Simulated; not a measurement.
Born–Oppenheimer molecular dynamics of ClH₄NSi (7 atoms, charge 0, multiplicity 1). It starts at the highest image of a converged band. Of that band: Neighbouring images differ by up to 1.7 eV, so the band resolves the path poorly. A vibrational analysis at the climbing image gives one clearly imaginary mode, 1510i cm⁻¹: a first-order saddle point.

Method: RKS PBE0-D4/cc-pVDZ.

```json
{
 "ensemble": "NVE (velocity Verlet)",
 "time step": "0.5 fs",
 "steps asked": "200",
 "starting velocities drawn for": "300 K",
 "seed": "9209"
}
```

First frame:

```xyz
7
Properties=species:S:1:pos:R:3
Si -0.136 0.140 0.356
H 0.936 -0.133 1.557
N 1.734 -0.050 0.415
H 2.326 -0.674 -0.144
H 2.246 0.794 0.669
Cl -0.654 1.624 -1.066
H -0.466 -1.155 -0.340
```

(1) What does the run give?

(2) What happens to the structure?

(3) How do temperature and energy run in time?

Results:

(1) All steps were run.

```
steps done                                               : 200
time covered                                             : 100 fs
mean temperature over the second half                    : 2300 K
spread of the potential energy over the second half      : 70.3 meV per atom
mean potential energy of the second half above the start : -184.8 meV per atom
```

The conserved energy stayed within 0.42 meV per atom of its start (net change -0.067 meV per atom), so the integration is sound. The kinetic energy rose, since the run started high on the potential surface and went downhill. A run of 0.1 ps of so small a system gives no equilibrium averages. The orbitals stay closed-shell, which can raise the energy where a bond breaks towards radicals; this wasn't checked here.

(2) Between its relaxed ends the band would form H2–N3 and break Si1–H2. These pairs go: H2–N3 1.40 → 3.03 Å, Si1–H2 1.63 → 1.61 Å. In the last frame they stand as before the step (other bonds may differ from the relaxed reactants and products). It ends as one piece, ClH4NSi. Pairs count as bonded within 1.25 times the sum of covalent radii (0.12 Å more for H–H). Another seed would give other details.

(3) 
```csv
time (fs),T (K),potential energy less start (eV),conserved less start (meV/atom)
0.0,300,0.000,0.00
8.0,183,0.076,0.08
16.0,1325,-0.661,0.16
24.0,3619,-2.147,-0.28
32.0,1893,-1.030,-0.05
40.0,1706,-0.910,-0.22
48.0,2199,-1.227,0.00
56.0,3108,-1.816,-0.21
64.0,1673,-0.888,-0.04
72.0,1785,-0.960,-0.03
80.0,3168,-1.854,-0.11
88.0,2837,-1.642,-0.24
96.0,1120,-0.529,0.11
```

Time of the run: 8.4 min on 1 thread of Arm Neoverse V1, with other jobs on the host, peak memory 0.13 GiB.
